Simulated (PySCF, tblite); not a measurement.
# C3H3NO: changes of charge, part 2 of 3

tblite 0.8.0 and PySCF 2.14.0. Atoms count from 0.

## 13. Single point (C₃H₃NO+ (doublet), [CH]1C=[O+]C=N1): wB97X-D3(BJ)/ma-def2-TZVP

Geometry: PBE0-D3(BJ)/def2-SVP.

What the job is given:

```
{"job": {"kind": "sp", "xc": "wB97X", "basis": "ma-def2-TZVP", "d3": "d3bj", "grid": 2}, "charge": 1, "multiplicity": 2}
C     -0.394341    -0.308651     0.902349
C     -0.355948     0.951327     0.196002
O      0.288715     0.741415    -0.925899
C      0.630316    -0.578679    -0.914253
N      0.231744    -1.215897     0.165230
H     -0.850137    -0.516770     1.874917
H     -0.733562     1.955461     0.410385
H      1.183439    -0.962459    -1.776647
```

The program printed:

```text
final grid: 71944 points
cycle   1  E = -245.8856272788  dE = -2.772e-02  |g| = 1.597e-01  |ddm| = 3.110e-01
cycle   2  E = -245.8911833442  dE = -5.556e-03  |g| = 1.161e-01  |ddm| = 1.574e-01
cycle   3  E = -245.8964746713  dE = -5.291e-03  |g| = 2.215e-02  |ddm| = 7.234e-02
cycle   4  E = -245.8966945789  dE = -2.199e-04  |g| = 5.719e-03  |ddm| = 1.257e-02
cycle   5  E = -245.8967572764  dE = -6.270e-05  |g| = 3.051e-03  |ddm| = 9.972e-03
cycle   6  E = -245.8967700732  dE = -1.280e-05  |g| = 1.785e-03  |ddm| = 4.212e-03
cycle   7  E = -245.8967738264  dE = -3.753e-06  |g| = 4.604e-04  |ddm| = 2.418e-03
cycle   8  E = -245.8967742599  dE = -4.335e-07  |g| = 2.118e-04  |ddm| = 1.091e-03
cycle   9  E = -245.8967743182  dE = -5.831e-08  |g| = 9.091e-05  |ddm| = 2.653e-04
cycle  10  E = -245.8967743448  dE = -2.658e-08  |g| = 5.459e-05  |ddm| = 2.027e-04
cycle  11  E = -245.8967743558  dE = -1.097e-08  |g| = 1.650e-05  |ddm| = 1.821e-04
cycle  12  E = -245.8967743568  dE = -1.025e-09  |g| = 1.072e-05  |ddm| = 4.728e-05
converged SCF energy = -245.8967743568
```

Run time: 11 s. Hardware: 1 thread of AMD EPYC 9R45, shared host; peak memory 0.72 GiB.

## 14. Single point (C₃H₃NO): wB97X-D3(BJ)/ma-def2-TZVP in acetonitrile

Geometry: PBE0-D3(BJ)/def2-SVP.

What the job is given:

```
{"job": {"kind": "sp", "xc": "wB97X", "basis": "ma-def2-TZVP", "d3": "d3bj", "grid": 2, "solvent": "acetonitrile"}, "charge": 0, "multiplicity": 1}
C     -0.834591    -0.533258     0.248507
C     -0.669408     0.738183    -0.202775
O      0.657809     0.938413    -0.383392
C      1.232243    -0.223555    -0.032150
N      0.402467    -1.133716     0.350994
H     -1.755993    -1.052974     0.504497
H     -1.333106     1.566747    -0.431256
H      2.317175    -0.281008    -0.103766
```

The program printed:

```text
final grid: 71944 points
cycle   1  E = -246.2533699270  dE = -8.885e-04  |g| = 2.425e-02  |ddm| = 1.986e-01
cycle   2  E = -246.2534361425  dE = -6.622e-05  |g| = 2.452e-02  |ddm| = 5.569e-02
cycle   3  E = -246.2535596772  dE = -1.235e-04  |g| = 3.729e-03  |ddm| = 1.819e-02
cycle   4  E = -246.2535671508  dE = -7.474e-06  |g| = 2.378e-03  |ddm| = 1.673e-02
cycle   5  E = -246.2535685705  dE = -1.420e-06  |g| = 4.114e-04  |ddm| = 4.970e-03
cycle   6  E = -246.2535686505  dE = -8.007e-08  |g| = 1.725e-04  |ddm| = 1.237e-03
cycle   7  E = -246.2535686625  dE = -1.198e-08  |g| = 3.913e-05  |ddm| = 3.623e-04
cycle   8  E = -246.2535686639  dE = -1.363e-09  |g| = 2.084e-05  |ddm| = 1.242e-04
converged SCF energy = -246.2535686639
```

Run time: 4.2 s. Hardware: 1 thread of AMD EPYC 9R45, shared host; peak memory 0.71 GiB.

## 15. Single point (C3H3NO+ (doublet), [CH]1C=[O+]C=N1): wB97X-D3(BJ)/ma-def2-TZVP in acetonitrile

Geometry: PBE0-D3(BJ)/def2-SVP.

What the job is given:

```
{"job": {"kind": "sp", "xc": "wB97X", "basis": "ma-def2-TZVP", "d3": "d3bj", "grid": 2, "solvent": "acetonitrile"}, "charge": 1, "multiplicity": 2}
C     -0.394341    -0.308651     0.902349
C     -0.355948     0.951327     0.196002
O      0.288715     0.741415    -0.925899
C      0.630316    -0.578679    -0.914253
N      0.231744    -1.215897     0.165230
H     -0.850137    -0.516770     1.874917
H     -0.733562     1.955461     0.410385
H      1.183439    -0.962459    -1.776647
```

The program printed:

```text
final grid: 71944 points
cycle   1  E = -245.9991156856  dE = -9.537e-04  |g| = 1.886e-02  |ddm| = 1.354e-01
cycle   2  E = -245.9992028953  dE = -8.721e-05  |g| = 1.728e-02  |ddm| = 3.613e-02
cycle   3  E = -245.9993261018  dE = -1.232e-04  |g| = 2.555e-03  |ddm| = 1.277e-02
cycle   4  E = -245.9993350270  dE = -8.925e-06  |g| = 1.490e-03  |ddm| = 9.699e-03
cycle   5  E = -245.9993371459  dE = -2.119e-06  |g| = 6.268e-04  |ddm| = 2.807e-03
cycle   6  E = -245.9993379581  dE = -8.121e-07  |g| = 3.706e-04  |ddm| = 9.525e-04
cycle   7  E = -245.9993385559  dE = -5.978e-07  |g| = 1.924e-04  |ddm| = 1.003e-03
cycle   8  E = -245.9993387482  dE = -1.923e-07  |g| = 7.193e-05  |ddm| = 7.426e-04
cycle   9  E = -245.9993387643  dE = -1.612e-08  |g| = 2.659e-05  |ddm| = 2.049e-04
cycle  10  E = -245.9993387666  dE = -2.332e-09  |g| = 1.045e-05  |ddm| = 8.309e-05
converged SCF energy = -245.9993387666
```

Run time: 7.9 s. Hardware: 1 thread of AMD EPYC 9R45, shared host; peak memory 0.72 GiB.

## 16. Changes of charge: wB97X-D3(BJ)/ma-def2-TZVP

This step combines the energies above: geometries from PBE0-D3(BJ)/def2-SVP, zero-point and thermal terms from PBE0-D3(BJ)/def2-SVP.

What the job is given:

```
{"job": {"kind": "rx", "dirs": [1], "geom": {"xc": "PBE0", "basis": "def2-SVP", "d3": "d3bj", "grid": 1}, "hess": 1, "level": {"xc": "wB97X", "basis": "ma-def2-TZVP", "d3": "d3bj", "solvents": ["acetonitrile"]}}, "charge": 0, "multiplicity": 1}
C     -0.834591    -0.533258     0.248507
C     -0.669408     0.738183    -0.202775
O      0.657809     0.938413    -0.383392
C      1.232243    -0.223555    -0.032150
N      0.402467    -1.133716     0.350994
H     -1.755993    -1.052974     0.504497
H     -1.333106     1.566747    -0.431256
H      2.317175    -0.281008    -0.103766
```

Output (the driver's rows laid out field by field):

```text
ionisation and electron attachment, wB97X-D3(BJ)/ma-def2-TZVP // PBE0-D3(BJ)/def2-SVP

row 1
  change                  oxidation
  charge                  1
  multiplicity            2
  vertical_ev             9.6905
  vertical_s2             0.76
  formula                 C3H3NO
  smiles                  [CH]1C=[O+]C=N1
  kept                    yes
  pieces                  1
  point_group             Cs
  adiabatic_electronic_ev 9.489
  adiabatic_ev            9.4407
  free_energy_ev          9.42
  s2                      0.763
  bonds_moved             0 1 1.359 1.445; 0 4 1.379 1.326; 1 2 1.354 1.311; 3 4 1.29 1.315
  spin_on                 1 C 0.473; 3 C 0.38; 0 C 0.286
  charge_moved            1 C 0.236; 0 C 0.183; 3 C 0.163; 4 N 0.103
  vertical_back_ev        9.1714
  relaxation_parent_ev    0.3176
  relaxation_ion_ev       0.2014
  reorganisation_ev       0.519
  solution                solvent acetonitrile, absolute_potential_v 6.8489, solvation_parent_kj -21.21, solvation_ion_kj -269.28
```

Wall time 2.6 min (1 thread of AMD EPYC 9R45, shared host); peak memory 0.72 GiB.

Energy taken up on oxidation, or given off on reduction (eV; adiabatic with zero-point energy):

```csv
change,product,vertical,adiabatic,free energy,reorganisation,⟨S²⟩
oxidation (multiplicity 2),[CH]1C=[O+]C=N1,9.69,9.44,9.42,0.52,0.76
```

On oxidation to multiplicity 2 charge changes most on C1 (+0.24 e), C0 (+0.18 e), C3 (+0.16 e); the spin sits on C1 (0.47), C3 (0.38), C0 (0.29); the bond C0–C1 goes from 1.359 to 1.445 Å; the absolute potential is 6.85 V in acetonitrile.

## 17. Single point (C₃H₃NO): B97-2/pcseg-2

Geometry: PBE0-D3(BJ)/def2-SVP.

What the job is given:

```
{"job": {"kind": "sp", "xc": "B97-2", "basis": "pcseg-2", "grid": 2, "scf": {"guess": "atom"}}, "charge": 0, "multiplicity": 1}
C     -0.834591    -0.533258     0.248507
C     -0.669408     0.738183    -0.202775
O      0.657809     0.938413    -0.383392
C      1.232243    -0.223555    -0.032150
N      0.402467    -1.133716     0.350994
H     -1.755993    -1.052974     0.504497
H     -1.333106     1.566747    -0.431256
H      2.317175    -0.281008    -0.103766
```

The program printed:

```text
final grid: 71944 points
cycle   1  E = -245.8300346842  dE =  1.679e+00  |g| = 1.020e+00  |ddm| = 2.508e+00
cycle   2  E = -245.5960816914  dE =  2.340e-01  |g| = 1.392e+00  |ddm| = 2.337e+00
cycle   3  E = -246.0519938029  dE = -4.559e-01  |g| = 3.211e-01  |ddm| = 1.823e+00
cycle   4  E = -246.0723770636  dE = -2.038e-02  |g| = 1.193e-01  |ddm| = 2.648e-01
cycle   5  E = -246.0749103441  dE = -2.533e-03  |g| = 4.239e-02  |ddm| = 8.140e-02
cycle   6  E = -246.0752416735  dE = -3.313e-04  |g| = 9.441e-03  |ddm| = 2.715e-02
cycle   7  E = -246.0752589854  dE = -1.731e-05  |g| = 1.490e-03  |ddm| = 6.443e-03
cycle   8  E = -246.0752592987  dE = -3.134e-07  |g| = 9.944e-04  |ddm| = 1.528e-03
cycle   9  E = -246.0752595339  dE = -2.352e-07  |g| = 8.217e-05  |ddm| = 7.797e-04
cycle  10  E = -246.0752595354  dE = -1.478e-09  |g| = 4.187e-05  |ddm| = 8.556e-05
converged SCF energy = -246.0752595354
```

It took 3.9 s on 1 thread of AMD EPYC 9R45, shared host; peak memory 0.61 GiB.

## 18. Single point (C₃H₃NO+ (doublet)): B97-2/pcseg-2

Geometry: PBE0-D3(BJ)/def2-SVP, that of another charge or spin state.

The job, as its differences from that of step 17:

```diff
@@ -1,2 +1,2 @@
-{"job": {"kind": "sp", "xc": "B97-2", "basis": "pcseg-2", "grid": 2, "scf": {"guess": "atom"}}, "charge": 0, "multiplicity": 1}
+{"job": {"kind": "sp", "xc": "B97-2", "basis": "pcseg-2", "grid": 2, "scf": {"guess": "atom"}}, "charge": 1, "multiplicity": 2}
 C     -0.834591    -0.533258     0.248507
```

The program printed:

```text
final grid: 71944 points
cycle   1  E = -245.5894093549  dE =  1.919e+00  |g| = 5.664e-01  |ddm| = 1.745e+00
cycle   2  E = -245.0741322534  dE =  5.153e-01  |g| = 1.072e+00  |ddm| = 1.138e+00
cycle   3  E = -245.6576084485  dE = -5.835e-01  |g| = 3.655e-01  |ddm| = 1.009e+00
cycle   4  E = -245.7158875225  dE = -5.828e-02  |g| = 1.188e-01  |ddm| = 2.154e-01
cycle   5  E = -245.7199295356  dE = -4.042e-03  |g| = 7.706e-02  |ddm| = 8.257e-02
cycle   6  E = -245.7225446616  dE = -2.615e-03  |g| = 1.964e-02  |ddm| = 5.241e-02
cycle   7  E = -245.7227337238  dE = -1.891e-04  |g| = 1.083e-02  |ddm| = 1.946e-02
cycle   8  E = -245.7228037174  dE = -6.999e-05  |g| = 3.625e-03  |ddm| = 9.988e-03
cycle   9  E = -245.7228195935  dE = -1.588e-05  |g| = 1.111e-03  |ddm| = 5.697e-03
cycle  10  E = -245.7228210746  dE = -1.481e-06  |g| = 6.986e-04  |ddm| = 1.952e-03
cycle  11  E = -245.7228214099  dE = -3.354e-07  |g| = 2.947e-04  |ddm| = 7.684e-04
cycle  12  E = -245.7228214952  dE = -8.523e-08  |g| = 8.710e-05  |ddm| = 4.086e-04
cycle  13  E = -245.7228215090  dE = -1.383e-08  |g| = 4.023e-05  |ddm| = 1.785e-04
cycle  14  E = -245.7228215120  dE = -3.059e-09  |g| = 2.063e-05  |ddm| = 9.550e-05
converged SCF energy = -245.7228215120
```

Run time: 8.1 s. Hardware: 1 thread of AMD EPYC 9R45, shared host; peak memory 0.67 GiB.

## 19. Single point (C3H3NO): B97-2/pcseg-2

Geometry: PBE0-D3(BJ)/def2-SVP, that of another charge or spin state.

What the job is given:

```
{"job": {"kind": "sp", "xc": "B97-2", "basis": "pcseg-2", "grid": 2, "scf": {"guess": "atom"}}, "charge": 0, "multiplicity": 1}
C     -0.394341    -0.308651     0.902349
C     -0.355948     0.951327     0.196002
O      0.288715     0.741415    -0.925899
C      0.630316    -0.578679    -0.914253
N      0.231744    -1.215897     0.165230
H     -0.850137    -0.516770     1.874917
H     -0.733562     1.955461     0.410385
H      1.183439    -0.962459    -1.776647
```

The program printed:

```text
final grid: 71944 points
cycle   1  E = -245.8227712858  dE =  1.653e+00  |g| = 1.012e+00  |ddm| = 2.504e+00
cycle   2  E = -245.5659269330  dE =  2.568e-01  |g| = 1.414e+00  |ddm| = 2.292e+00
cycle   3  E = -246.0405233618  dE = -4.746e-01  |g| = 3.243e-01  |ddm| = 1.794e+00
cycle   4  E = -246.0615678679  dE = -2.104e-02  |g| = 1.228e-01  |ddm| = 2.752e-01
cycle   5  E = -246.0642590041  dE = -2.691e-03  |g| = 4.602e-02  |ddm| = 8.669e-02
cycle   6  E = -246.0646666320  dE = -4.076e-04  |g| = 9.840e-03  |ddm| = 3.105e-02
cycle   7  E = -246.0646857852  dE = -1.915e-05  |g| = 3.333e-03  |ddm| = 8.455e-03
cycle   8  E = -246.0646884061  dE = -2.621e-06  |g| = 9.320e-04  |ddm| = 2.672e-03
cycle   9  E = -246.0646886121  dE = -2.060e-07  |g| = 8.537e-05  |ddm| = 8.525e-04
cycle  10  E = -246.0646886142  dE = -2.093e-09  |g| = 2.515e-05  |ddm| = 9.747e-05
converged SCF energy = -246.0646886142
```

It took 3.6 s on 1 thread of AMD EPYC 9R45, shared host; peak memory 0.61 GiB.

## 20. Single point (C₃H₃NO+ (doublet), [CH]1C=[O+]C=N1): B97-2/pcseg-2

Geometry: PBE0-D3(BJ)/def2-SVP.

The job, as its differences from that of step 19:

```diff
@@ -1,2 +1,2 @@
-{"job": {"kind": "sp", "xc": "B97-2", "basis": "pcseg-2", "grid": 2, "scf": {"guess": "atom"}}, "charge": 0, "multiplicity": 1}
+{"job": {"kind": "sp", "xc": "B97-2", "basis": "pcseg-2", "grid": 2, "scf": {"guess": "atom"}}, "charge": 1, "multiplicity": 2}
 C     -0.394341    -0.308651     0.902349
```

The program printed:

```text
final grid: 71944 points
cycle   1  E = -245.5906176444  dE =  1.885e+00  |g| = 5.778e-01  |ddm| = 1.740e+00
cycle   2  E = -245.0109243410  dE =  5.797e-01  |g| = 1.115e+00  |ddm| = 1.154e+00
cycle   3  E = -245.6697368194  dE = -6.588e-01  |g| = 3.513e-01  |ddm| = 1.026e+00
cycle   4  E = -245.7232684995  dE = -5.353e-02  |g| = 1.172e-01  |ddm| = 2.143e-01
cycle   5  E = -245.7273740952  dE = -4.106e-03  |g| = 7.288e-02  |ddm| = 8.320e-02
cycle   6  E = -245.7297039491  dE = -2.330e-03  |g| = 1.819e-02  |ddm| = 4.946e-02
cycle   7  E = -245.7298672857  dE = -1.633e-04  |g| = 1.004e-02  |ddm| = 1.780e-02
cycle   8  E = -245.7299264377  dE = -5.915e-05  |g| = 3.858e-03  |ddm| = 9.465e-03
cycle   9  E = -245.7299410832  dE = -1.465e-05  |g| = 8.110e-04  |ddm| = 5.114e-03
cycle  10  E = -245.7299418994  dE = -8.162e-07  |g| = 4.948e-04  |ddm| = 1.481e-03
cycle  11  E = -245.7299420540  dE = -1.545e-07  |g| = 2.232e-04  |ddm| = 5.681e-04
cycle  12  E = -245.7299420853  dE = -3.134e-08  |g| = 3.738e-05  |ddm| = 2.063e-04
cycle  13  E = -245.7299420871  dE = -1.807e-09  |g| = 1.373e-05  |ddm| = 6.170e-05
converged SCF energy = -245.7299420871
```

It took 7.7 s on 1 thread of AMD EPYC 9R45, shared host; peak memory 0.66 GiB.

## 21. Single point (C3H3NO): B97-2/pcseg-2 in N,N-dimethylformamide

Geometry: PBE0-D3(BJ)/def2-SVP.

What the job is given:

```
{"job": {"kind": "sp", "xc": "B97-2", "basis": "pcseg-2", "grid": 2, "solvent": "N,N-dimethylformamide", "scf": {"guess": "atom"}}, "charge": 0, "multiplicity": 1}
C     -0.834591    -0.533258     0.248507
C     -0.669408     0.738183    -0.202775
O      0.657809     0.938413    -0.383392
C      1.232243    -0.223555    -0.032150
N      0.402467    -1.133716     0.350994
H     -1.755993    -1.052974     0.504497
H     -1.333106     1.566747    -0.431256
H      2.317175    -0.281008    -0.103766
```

The program printed:

```text
final grid: 71944 points
cycle   1  E = -245.8521361234  dE =  1.657e+00  |g| = 9.955e-01  |ddm| = 2.505e+00
cycle   2  E = -245.7032125368  dE =  1.489e-01  |g| = 1.253e+00  |ddm| = 2.010e+00
cycle   3  E = -246.0706262283  dE = -3.674e-01  |g| = 2.378e-01  |ddm| = 1.426e+00
cycle   4  E = -246.0815209772  dE = -1.089e-02  |g| = 8.887e-02  |ddm| = 1.828e-01
cycle   5  E = -246.0829210512  dE = -1.400e-03  |g| = 3.210e-02  |ddm| = 5.951e-02
cycle   6  E = -246.0831029634  dE = -1.819e-04  |g| = 7.786e-03  |ddm| = 1.968e-02
cycle   7  E = -246.0831142156  dE = -1.125e-05  |g| = 8.791e-04  |ddm| = 4.742e-03
cycle   8  E = -246.0831143340  dE = -1.184e-07  |g| = 5.161e-04  |ddm| = 9.146e-04
cycle   9  E = -246.0831143961  dE = -6.218e-08  |g| = 6.154e-05  |ddm| = 3.785e-04
cycle  10  E = -246.0831143970  dE = -8.919e-10  |g| = 2.895e-05  |ddm| = 7.504e-05
converged SCF energy = -246.0831143970
```

Run time: 3.4 s. Hardware: 1 thread of AMD EPYC 9R45, shared host; peak memory 0.63 GiB.

## 22. Single point (C₃H₃NO+ (doublet), [CH]1C=[O+]C=N1): B97-2/pcseg-2 in N,N-dimethylformamide

Geometry: PBE0-D3(BJ)/def2-SVP.

What the job is given:

```
{"job": {"kind": "sp", "xc": "B97-2", "basis": "pcseg-2", "grid": 2, "solvent": "N,N-dimethylformamide", "scf": {"guess": "atom"}}, "charge": 1, "multiplicity": 2}
C     -0.394341    -0.308651     0.902349
C     -0.355948     0.951327     0.196002
O      0.288715     0.741415    -0.925899
C      0.630316    -0.578679    -0.914253
N      0.231744    -1.215897     0.165230
H     -0.850137    -0.516770     1.874917
H     -0.733562     1.955461     0.410385
H      1.183439    -0.962459    -1.776647
```

The program printed:

```text
final grid: 71944 points
cycle   1  E = -245.7018591625  dE =  1.774e+00  |g| = 5.634e-01  |ddm| = 1.739e+00
cycle   2  E = -245.6078479206  dE =  9.401e-02  |g| = 7.044e-01  |ddm| = 8.211e-01
cycle   3  E = -245.8264309816  dE = -2.186e-01  |g| = 1.127e-01  |ddm| = 5.195e-01
cycle   4  E = -245.8314352031  dE = -5.004e-03  |g| = 4.593e-02  |ddm| = 8.876e-02
cycle   5  E = -245.8321461259  dE = -7.109e-04  |g| = 1.915e-02  |ddm| = 2.914e-02
cycle   6  E = -245.8323037446  dE = -1.576e-04  |g| = 4.337e-03  |ddm| = 1.248e-02
cycle   7  E = -245.8323227907  dE = -1.905e-05  |g| = 1.818e-03  |ddm| = 4.929e-03
cycle   8  E = -245.8323267954  dE = -4.005e-06  |g| = 1.212e-03  |ddm| = 3.359e-03
cycle   9  E = -245.8323276502  dE = -8.548e-07  |g| = 2.296e-04  |ddm| = 1.093e-03
cycle  10  E = -245.8323276829  dE = -3.274e-08  |g| = 1.227e-04  |ddm| = 2.768e-04
cycle  11  E = -245.8323276899  dE = -7.014e-09  |g| = 4.568e-05  |ddm| = 9.994e-05
converged SCF energy = -245.8323276899
```

It took 6.7 s on 1 thread of AMD EPYC 9R45, shared host; peak memory 0.67 GiB.

## 23. Changes of charge: B97-2/pcseg-2

This step combines the energies above: geometries from PBE0-D3(BJ)/def2-SVP, zero-point and thermal terms from PBE0-D3(BJ)/def2-SVP.

What the job is given:

```
{"job": {"kind": "rx", "dirs": [1], "geom": {"xc": "PBE0", "basis": "def2-SVP", "d3": "d3bj", "grid": 1}, "hess": 1, "level": {"xc": "B97-2", "basis": "pcseg-2", "scf": {"guess": "atom"}, "solvents": ["N,N-dimethylformamide"]}}, "charge": 0, "multiplicity": 1}
C     -0.834591    -0.533258     0.248507
C     -0.669408     0.738183    -0.202775
O      0.657809     0.938413    -0.383392
C      1.232243    -0.223555    -0.032150
N      0.402467    -1.133716     0.350994
H     -1.755993    -1.052974     0.504497
H     -1.333106     1.566747    -0.431256
H      2.317175    -0.281008    -0.103766
```

Output (the driver's rows laid out field by field):

```text
ionisation and electron attachment, B97-2/pcseg-2 // PBE0-D3(BJ)/def2-SVP

row 1
  change                  oxidation
  charge                  1
  multiplicity            2
  vertical_ev             9.5903
  vertical_s2             0.758
  formula                 C3H3NO
  smiles                  [CH]1C=[O+]C=N1
  kept                    yes
  pieces                  1
  point_group             Cs
  adiabatic_electronic_ev 9.3966
  adiabatic_ev            9.3482
  free_energy_ev          9.3275
  s2                      0.761
  bonds_moved             0 1 1.359 1.445; 0 4 1.379 1.326; 1 2 1.354 1.311; 3 4 1.29 1.315
  spin_on                 1 C 0.479; 3 C 0.384; 0 C 0.28
  charge_moved            1 C 0.235; 0 C 0.181; 3 C 0.166; 4 N 0.107
  vertical_back_ev        9.1089
  relaxation_parent_ev    0.2876
  relaxation_ion_ev       0.1938
  reorganisation_ev       0.4814
  solution                solvent N,N-dimethylformamide, absolute_potential_v 6.7552, solvation_parent_kj -20.62, solvation_ion_kj -268.81
```

Run time: 34 s. Hardware: 1 thread of AMD EPYC 9R45, shared host; peak memory 0.67 GiB.

Energy taken up on oxidation, or given off on reduction (eV; adiabatic with zero-point energy):

```csv
change,product,vertical,adiabatic,free energy,reorganisation,⟨S²⟩
oxidation (multiplicity 2),[CH]1C=[O+]C=N1,9.59,9.35,9.33,0.48,0.76
```

On oxidation to multiplicity 2 charge changes most on C1 (+0.23 e), C0 (+0.18 e), C3 (+0.17 e); the spin sits on C1 (0.48), C3 (0.38), C0 (0.28); the bond C0–C1 goes from 1.359 to 1.445 Å; the absolute potential is 6.76 V in N,N-dimethylformamide.

## 24. Single point (C3H3NO): OPBE/def2-SVPD

Geometry: PBE0-D3(BJ)/def2-SVP.

What the job is given:

```
{"job": {"kind": "sp", "xc": "OPBE", "basis": "def2-SVPD", "grid": 2}, "charge": 0, "multiplicity": 1}
C     -0.834591    -0.533258     0.248507
C     -0.669408     0.738183    -0.202775
O      0.657809     0.938413    -0.383392
C      1.232243    -0.223555    -0.032150
N      0.402467    -1.133716     0.350994
H     -1.755993    -1.052974     0.504497
H     -1.333106     1.566747    -0.431256
H      2.317175    -0.281008    -0.103766
```

The program printed:

```text
coarse grid: 7272 points
cycle   1  E = -245.7339103410  dE =  8.220e-01  |g| = 4.313e-01  |ddm| = 4.984e+00
cycle   2  E = -245.6394248432  dE =  9.449e-02  |g| = 7.844e-01  |ddm| = 3.942e+00
cycle   3  E = -245.7747185023  dE = -1.353e-01  |g| = 1.108e-01  |ddm| = 2.939e+00
cycle   4  E = -245.7766419925  dE = -1.923e-03  |g| = 6.823e-02  |ddm| = 2.187e-01
cycle   5  E = -245.7775755425  dE = -9.336e-04  |g| = 1.933e-02  |ddm| = 1.457e-01
cycle   6  E = -245.7776481887  dE = -7.265e-05  |g| = 6.954e-03  |ddm| = 5.402e-02
cycle   7  E = -245.7776580825  dE = -9.894e-06  |g| = 3.082e-03  |ddm| = 1.134e-02
final grid: 71944 points
cycle   8  E = -245.8062297098  dE =  5.921e-05  |g| = 2.736e-02  |ddm| = 1.504e-01
cycle   9  E = -245.8053330698  dE =  8.966e-04  |g| = 7.039e-02  |ddm| = 1.093e-01
cycle  10  E = -245.8063657525  dE = -1.033e-03  |g| = 6.934e-03  |ddm| = 9.812e-02
cycle  11  E = -245.8063777386  dE = -1.199e-05  |g| = 7.691e-04  |ddm| = 1.621e-02
cycle  12  E = -245.8063778594  dE = -1.208e-07  |g| = 3.124e-04  |ddm| = 2.491e-03
cycle  13  E = -245.8063778811  dE = -2.167e-08  |g| = 1.113e-04  |ddm| = 7.420e-04
cycle  14  E = -245.8063778842  dE = -3.096e-09  |g| = 2.841e-05  |ddm| = 1.832e-04
converged SCF energy = -245.8063778842
```

Run time: 3.5 s. Hardware: 1 thread of AMD EPYC 9R45, shared host; peak memory 0.48 GiB.

## 25. Single point (C3H3NO+ (doublet)): OPBE/def2-SVPD

Geometry: PBE0-D3(BJ)/def2-SVP, that of another charge or spin state.

The job, as its differences from that of step 24:

```diff
@@ -1,2 +1,2 @@
-{"job": {"kind": "sp", "xc": "OPBE", "basis": "def2-SVPD", "grid": 2}, "charge": 0, "multiplicity": 1}
+{"job": {"kind": "sp", "xc": "OPBE", "basis": "def2-SVPD", "grid": 2}, "charge": 1, "multiplicity": 2}
 C     -0.834591    -0.533258     0.248507
```

The program printed:

```text
final grid: 71944 points
cycle   1  E = -245.4494515577  dE = -9.663e-12  |g| = 2.843e-05  |ddm| = 7.336e-05
converged SCF energy = -245.4494515577
```

Wall time 10 s (1 thread of AMD EPYC 9R45, shared host); peak memory 0.49 GiB.

(Part 2 of 3 ends here.)
